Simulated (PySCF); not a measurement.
# BCCD(T)/STO-6G run of CH3N (methanimine)

What is the energy change on altering one bond length of CH3N (methanimine) at BCCD(T)/STO-6G? 

Program for the calculation: PySCF 2.14.0.

8 further runs of the same task are left out: 8 set aside as unsound or not needed.

## 1. The structure to begin with

The species is CH3N (5 atoms), meant as a singlet with charge 0. As SMILES, `C=N`. Geometry: relaxed at PBE0-D4/def2-TZVP.

Bond lengths: C1–N2 1.261 Å, C1–H3 1.096 Å, C1–H4 1.092 Å, N2–H5 1.021 Å. Angles: C1–N2–H5 111.0°, N2–C1–H3 124.9°, N2–C1–H4 118.8°, H3–C1–H4 116.3°.

## 2. A single-point energy at BCCD(T)/STO-6G

job.py reads:

```python
from pyscf import gto, cc
from pyscf.cc.bccd import bccd_kernel_

mol = gto.M(
    atom='''
C     -0.070298    -0.730379     0.071810
N      1.177677     1.236448    -0.426889
H     -2.060179    -0.757024     0.647609
H      0.864550    -2.564169    -0.068408
H      0.088250     2.815314    -0.224122
''',
    spin=0,
    unit='bohr',
    max_memory=1860,
    verbose=3,
    basis='sto-6g',
)

mf = mol.RHF()
mf.conv_tol = 1e-10
mf.kernel()
if not mf.converged:
    mf = mf.newton().run(mf.mo_coeff, mf.mo_occ)

mycc = cc.CCSD(mf, frozen=2).run()
mycc = bccd_kernel_(mycc, diis=True)
e_t = mycc.ccsd_t()
energy = mycc.e_tot + e_t
print('E(%s) = %.9f' % ('BCCD(T)', energy))
```

The run is started by

```sh
$ OMP_NUM_THREADS=1 python job.py
```

Standard output:

```text
converged SCF energy = -93.7268717189957
E(CCSD) = -93.88003742414284  E_corr = -0.1531657051471299
BCCD loop starts.

******** <class 'pyscf.cc.ccsd.CCSD'> ********
CC2 = 0
CCSD nocc = 6, nmo = 11
frozen orbitals 2
max_cycle = 50
direct = 0
conv_tol = 1e-07
conv_tol_normt = 1e-05
diis_space = 6
diis_start_cycle = 0
diis_start_energy_diff = 1e+09
Init E_corr(CCSD) = -0.152998932783515
cycle = 1  E_corr(CCSD) = -0.154265510173771  dE = -0.00126657739  norm(t1,t2) = 0.0195408
cycle = 2  E_corr(CCSD) = -0.15373921473267  dE = 0.000526295441  norm(t1,t2) = 0.0028938
cycle = 3  E_corr(CCSD) = -0.153779509433852  dE = -4.02947012e-05  norm(t1,t2) = 0.00136773
cycle = 4  E_corr(CCSD) = -0.153750232122433  dE = 2.92773114e-05  norm(t1,t2) = 0.000503924
cycle = 5  E_corr(CCSD) = -0.153753249183145  dE = -3.01706071e-06  norm(t1,t2) = 7.33794e-05
cycle = 6  E_corr(CCSD) = -0.153754964276862  dE = -1.71509372e-06  norm(t1,t2) = 2.28344e-05
cycle = 7  E_corr(CCSD) = -0.153755412884688  dE = -4.48607825e-07  norm(t1,t2) = 5.29197e-06
cycle = 8  E_corr(CCSD) = -0.153755620931678  dE = -2.0804699e-07  norm(t1,t2) = 1.38617e-06
cycle = 9  E_corr(CCSD) = -0.153755697727991  dE = -7.67963124e-08  norm(t1,t2) = 4.14262e-07
CCSD converged
E(CCSD) = -93.87988181268683  E_corr = -0.1537556977279906
BCC iter:    0  E:     -93.879881812687  dE:    1.556e-04  |t1|:    3.597e-03

******** <class 'pyscf.cc.ccsd.CCSD'> ********
CC2 = 0
CCSD nocc = 6, nmo = 11
frozen orbitals 2
max_cycle = 50
direct = 0
conv_tol = 1e-07
conv_tol_normt = 1e-05
diis_space = 6
diis_start_cycle = 0
diis_start_energy_diff = 1e+09
Init E_corr(CCSD) = -0.153669650178217
cycle = 1  E_corr(CCSD) = -0.153538388773157  dE = 0.000131261405  norm(t1,t2) = 0.00408163
cycle = 2  E_corr(CCSD) = -0.153600313568091  dE = -6.19247949e-05  norm(t1,t2) = 0.000316191
cycle = 3  E_corr(CCSD) = -0.153596979998788  dE = 3.3335693e-06  norm(t1,t2) = 0.000104139
cycle = 4  E_corr(CCSD) = -0.153600237232795  dE = -3.25723401e-06  norm(t1,t2) = 3.40041e-05
cycle = 5  E_corr(CCSD) = -0.153600296264043  dE = -5.90312478e-08  norm(t1,t2) = 5.16171e-06
CCSD converged
E(CCSD) = -93.8798984905917  E_corr = -0.1536002962640428
BCC iter:    1  E:     -93.879898490592  dE:   -1.668e-05  |t1|:    5.057e-04

******** <class 'pyscf.cc.ccsd.CCSD'> ********
CC2 = 0
CCSD nocc = 6, nmo = 11
frozen orbitals 2
max_cycle = 50
direct = 0
conv_tol = 1e-07
conv_tol_normt = 1e-05
diis_space = 6
diis_start_cycle = 0
diis_start_energy_diff = 1e+09
Init E_corr(CCSD) = -0.153606506610858
cycle = 1  E_corr(CCSD) = -0.153623579389593  dE = -1.70727787e-05  norm(t1,t2) = 0.000512445
cycle = 2  E_corr(CCSD) = -0.153615893472932  dE = 7.68591666e-06  norm(t1,t2) = 3.65795e-05
cycle = 3  E_corr(CCSD) = -0.153616433943352  dE = -5.4047042e-07  norm(t1,t2) = 1.15703e-05
cycle = 4  E_corr(CCSD) = -0.153616156885035  dE = 2.77058317e-07  norm(t1,t2) = 3.84725e-06
cycle = 5  E_corr(CCSD) = -0.153616167021642  dE = -1.01366061e-08  norm(t1,t2) = 5.40163e-07
CCSD converged
E(CCSD) = -93.87989631274111  E_corr = -0.1536161670216416
BCC iter:    2  E:     -93.879896312741  dE:    2.178e-06  |t1|:    9.460e-06
CCSD(T) correction = -0.0011482476960379
E(BCCD(T)) = -93.881044560
```

Wall time 0.8 s (1 thread of Arm Neoverse V2, shared host); peak memory 0.12 GiB.

## 3. The distorted shape at the same level

job.py reads:

```python
from pyscf import gto, cc
from pyscf.cc.bccd import bccd_kernel_

system = gto.Mole()
system.atom = '''
C    0.423974  -1.054863  -0.047835
N    1.084374  -0.014063  -0.311735
H   -0.629026  -1.068963   0.256865
H    0.918674  -2.025263  -0.122035
H    0.046700   1.489800  -0.118600
'''
system.max_memory = 1860
system.verbose = 3
system.basis = 'sto-6g'
system.build()

mf = system.RHF()
mf.conv_tol = 1e-10
mf.kernel()
if not mf.converged:
    mf = mf.newton().run(mf.mo_coeff, mf.mo_occ)

mycc = cc.CCSD(mf, frozen=2).run()
mycc = bccd_kernel_(mycc, diis=True)
e_t = mycc.ccsd_t()
etot = mycc.e_tot + e_t
print(f'total energy: {etot:.8f} hartree')
```

The run is started by

```sh
$ OMP_NUM_THREADS=1 python job.py
```

Standard output:

```text
converged SCF energy = -93.5332691660312
E(CCSD) = -93.77373027731612  E_corr = -0.2404611112848718
BCCD loop starts.

******** <class 'pyscf.cc.ccsd.CCSD'> ********
CC2 = 0
CCSD nocc = 6, nmo = 11
frozen orbitals 2
max_cycle = 50
direct = 0
conv_tol = 1e-07
conv_tol_normt = 1e-05
diis_space = 6
diis_start_cycle = 0
diis_start_energy_diff = 1e+09
Init E_corr(CCSD) = -0.239913847275454
cycle = 1  E_corr(CCSD) = -0.243338428801981  dE = -0.00342458153  norm(t1,t2) = 0.0495471
cycle = 2  E_corr(CCSD) = -0.24260829456826  dE = 0.000730134234  norm(t1,t2) = 0.0107656
cycle = 3  E_corr(CCSD) = -0.242737958534613  dE = -0.000129663966  norm(t1,t2) = 0.00561837
cycle = 4  E_corr(CCSD) = -0.242666386127493  dE = 7.15724071e-05  norm(t1,t2) = 0.00352441
cycle = 5  E_corr(CCSD) = -0.242579515733509  dE = 8.6870394e-05  norm(t1,t2) = 0.00132217
cycle = 6  E_corr(CCSD) = -0.242553825219252  dE = 2.56905143e-05  norm(t1,t2) = 0.000294249
cycle = 7  E_corr(CCSD) = -0.242542491988671  dE = 1.13332306e-05  norm(t1,t2) = 7.32842e-05
cycle = 8  E_corr(CCSD) = -0.242538517087058  dE = 3.97490161e-06  norm(t1,t2) = 2.18164e-05
cycle = 9  E_corr(CCSD) = -0.242537125679622  dE = 1.39140744e-06  norm(t1,t2) = 1.05331e-05
cycle = 10  E_corr(CCSD) = -0.24253613311057  dE = 9.92569051e-07  norm(t1,t2) = 5.01646e-06
cycle = 11  E_corr(CCSD) = -0.242535698211023  dE = 4.34899547e-07  norm(t1,t2) = 2.0984e-06
cycle = 12  E_corr(CCSD) = -0.242535581172983  dE = 1.17038041e-07  norm(t1,t2) = 8.15789e-07
cycle = 13  E_corr(CCSD) = -0.242535533118201  dE = 4.80547821e-08  norm(t1,t2) = 4.4234e-07
CCSD converged
E(CCSD) = -93.77372830827369  E_corr = -0.2425355331182005
BCC iter:    0  E:     -93.773728308274  dE:    1.969e-06  |t1|:    1.138e-02

******** <class 'pyscf.cc.ccsd.CCSD'> ********
CC2 = 0
CCSD nocc = 6, nmo = 11
frozen orbitals 2
max_cycle = 50
direct = 0
conv_tol = 1e-07
conv_tol_normt = 1e-05
diis_space = 6
diis_start_cycle = 0
diis_start_energy_diff = 1e+09
Init E_corr(CCSD) = -0.242270554412357
cycle = 1  E_corr(CCSD) = -0.241876018263977  dE = 0.000394536148  norm(t1,t2) = 0.0165904
cycle = 2  E_corr(CCSD) = -0.242136042524857  dE = -0.000260024261  norm(t1,t2) = 0.00317794
cycle = 3  E_corr(CCSD) = -0.242103863500456  dE = 3.21790244e-05  norm(t1,t2) = 0.000970084
cycle = 4  E_corr(CCSD) = -0.24211329409909  dE = -9.43059863e-06  norm(t1,t2) = 0.000199504
cycle = 5  E_corr(CCSD) = -0.242116458943287  dE = -3.1648442e-06  norm(t1,t2) = 0.000102516
cycle = 6  E_corr(CCSD) = -0.242119631590346  dE = -3.17264706e-06  norm(t1,t2) = 5.60106e-05
cycle = 7  E_corr(CCSD) = -0.242120099956214  dE = -4.68365868e-07  norm(t1,t2) = 7.58593e-06
cycle = 8  E_corr(CCSD) = -0.242120337998695  dE = -2.38042481e-07  norm(t1,t2) = 2.47294e-06
cycle = 9  E_corr(CCSD) = -0.242120416975275  dE = -7.89765801e-08  norm(t1,t2) = 8.96976e-07
CCSD converged
E(CCSD) = -93.7737285710074  E_corr = -0.2421204169752748
BCC iter:    1  E:     -93.773728571007  dE:   -2.627e-07  |t1|:    3.425e-03

******** <class 'pyscf.cc.ccsd.CCSD'> ********
CC2 = 0
CCSD nocc = 6, nmo = 11
frozen orbitals 2
max_cycle = 50
direct = 0
conv_tol = 1e-07
conv_tol_normt = 1e-05
diis_space = 6
diis_start_cycle = 0
diis_start_energy_diff = 1e+09
Init E_corr(CCSD) = -0.242128420573671
cycle = 1  E_corr(CCSD) = -0.242234458154649  dE = -0.000106037581  norm(t1,t2) = 0.00388289
cycle = 2  E_corr(CCSD) = -0.242177239645315  dE = 5.72185093e-05  norm(t1,t2) = 0.000738965
cycle = 3  E_corr(CCSD) = -0.242185553052418  dE = -8.3134071e-06  norm(t1,t2) = 0.000217
cycle = 4  E_corr(CCSD) = -0.242184279945975  dE = 1.27310644e-06  norm(t1,t2) = 3.39941e-05
cycle = 5  E_corr(CCSD) = -0.242183980259373  dE = 2.99686603e-07  norm(t1,t2) = 1.73146e-05
cycle = 6  E_corr(CCSD) = -0.242183535581539  dE = 4.44677834e-07  norm(t1,t2) = 1.0316e-05
cycle = 7  E_corr(CCSD) = -0.242183399898677  dE = 1.35682862e-07  norm(t1,t2) = 1.60675e-06
cycle = 8  E_corr(CCSD) = -0.242183337143416  dE = 6.27552612e-08  norm(t1,t2) = 4.77329e-07
CCSD converged
E(CCSD) = -93.77372878740492  E_corr = -0.2421833371434162
BCC iter:    2  E:     -93.773728787405  dE:   -2.164e-07  |t1|:    3.154e-05

******** <class 'pyscf.cc.ccsd.CCSD'> ********
CC2 = 0
CCSD nocc = 6, nmo = 11
frozen orbitals 2
max_cycle = 50
direct = 0
conv_tol = 1e-07
conv_tol_normt = 1e-05
diis_space = 6
diis_start_cycle = 0
diis_start_energy_diff = 1e+09
Init E_corr(CCSD) = -0.242183312336613
cycle = 1  E_corr(CCSD) = -0.242182815026732  dE = 4.97309881e-07  norm(t1,t2) = 3.48997e-05
cycle = 2  E_corr(CCSD) = -0.242183102141724  dE = -2.87114992e-07  norm(t1,t2) = 5.12665e-06
cycle = 3  E_corr(CCSD) = -0.242183077302881  dE = 2.48388425e-08  norm(t1,t2) = 1.60941e-06
CCSD converged
E(CCSD) = -93.77372872137884  E_corr = -0.2421830773028813
BCC iter:    3  E:     -93.773728721379  dE:    6.603e-08  |t1|:    4.816e-06
CCSD(T) correction = -0.00322154949653927
total energy: -93.77695027 hartree
```

It took 0.9 s on 1 thread of Arm Neoverse V2, shared host; peak memory 0.12 GiB.

## 4. Results

At BCCD(T)/STO-6G, 2 core orbitals frozen:

| quantity | value |
| --- | --- |
| first shape: total energy | -93.88104 Eh |
| first shape: correlation energy (2 core orbitals frozen) | -154.2 mEh |
| first shape: (T) correction | -1.15 mEh |
| distorted shape: total energy | -93.77695 Eh |
| distorted shape: correlation energy (2 core orbitals frozen) | -243.7 mEh |
| distorted shape: (T) correction | -3.22 mEh |
| energy change with the N2–H5 bond stretched from 1.021 to 1.837 Å | 2.833 eV |

What this shows: With the N2–H5 bond stretched from 1.021 to 1.837 Å the energy rises by 2.83 eV (65 kcal/mol). The first shape isn't relaxed at this level, so the change isn't measured from a minimum. A restricted reference can't describe the breaking bond well at this length. The minimal basis adds a large error of its own. The triples (first shape) make up 0.7 % of the correlation energy. The triples (distorted shape) make up 1.3 % of the correlation energy.
